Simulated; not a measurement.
Spin states of BeH ([BeH]). Each multiplicity (2, 4) was relaxed separately, from its own PBE0/def2-TZVP geometry; that of the doublet:

```xyz
2

Be     0.4793     0.0907    -0.4709
H     -0.4793    -0.0907     0.4709
```

Charge 0. Energies are electronic, without zero-point terms. Only these multiplicities were tried. The multiplicity alone is fixed; the spatial state is the one that the search reached.

Results with CCSD(T)/def2-TZVP (unrestricted):

```
state    ΔE (kcal/mol)  <S²> of the reference  point group                                                    bonding                                                        Hessian
-------  -------------  ---------------------  -----------  ---------------------------------------------------------  -------------------------------------------------------------
doublet            0.0                   0.75          C∞v                                                 same bonds                                                        minimum
quartet          108.8                   3.75          C∞v  separated Be + H (closest contact Be···H 4.3 Å), [Be].[H]  shallow minimum of a very loose contact (lowest mode 45 cm⁻¹)
```

- doublet: Bonds (Å): Be1–H2 1.351.
- quartet: Shortest distance (Å): Be1···H2 4.31.

quartet: Which piece holds the spin is not read from the run.
quartet: Distances between the pieces and their soft modes are only loosely converged.
